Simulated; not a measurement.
**What a trial cell of Zr3Ni relaxes into**

Method: DFT PBE, scalar-relativistic, plane waves, PAW. Cutoff 420 eV, Γ-centred k mesh, Gaussian smearing, no spin polarisation in the final step.

The start puts Zr3Ni on the Li3N structure type (P6/mmm, No. 191), with Ni in place of N, Zr in place of Li, at a guessed volume.

```xyz
4
Lattice="4.0605 0.0000 0.0000 -2.0302 3.5165 0.0000 0.0000 0.0000 4.2854" Properties=species:S:1:pos:R:3 pbc="T T T"
Zr    0.0000    0.0000    2.1427
Zr    0.0000    2.3443    0.0000
Zr    2.0302    1.1722    0.0000
Ni    0.0000    0.0000    0.0000
```

Cell and atoms relax at zero pressure; the relaxation can't lower the symmetry of the start. After a coarse first stage the cell is made exact in the group found at 0.06 Å.

Energies over the elements count from the elements' standard structures at the same level, with no empirical corrections.

Task: Describe the relaxed structure.

Result: It keeps P6/mmm (No. 191). The result has the Li3N structure. Conventional cell: a = 4.789 Å, c = 4.582 Å. Around Zr on Wyckoff site b (1 atom of the primitive cell) lie 2 Ni at 2.29 Å; Zr on Wyckoff site c (2 atoms of the primitive cell) has 3 Ni at 2.76 Å and 3 Zr at 2.76 Å; around Ni lie 2 Zr at 2.29 Å and 6 Zr at 2.76 Å.

```xyz
4
Lattice="4.7887 0.0000 0.0000 -2.3944 4.1472 0.0000 0.0000 0.0000 4.5822" Properties=species:S:1:pos:R:3 pbc="T T T"
Zr    0.0000    0.0000    2.2911
Zr    0.0000    2.7648    0.0000
Zr    2.3944    1.3824    0.0000
Ni    0.0000    0.0000    0.0000
```

Task: What are its volume, energy, density and gap?

Result: The volume per atom is 22.75 Å³, the density is 6.06 g/cm³ and the energy over the elements is 0.34 eV/atom. The gap on the 12×12×10 mesh is 0 eV (a metal).

The final run used a 12×12×10 mesh on its 4-atom cell and 0.10 eV smearing. For metals, differences of a few meV/atom aren't resolved. A structure relaxed within its symmetry needn't be a true minimum. The steps took of the order of 2.1 core-minutes in all.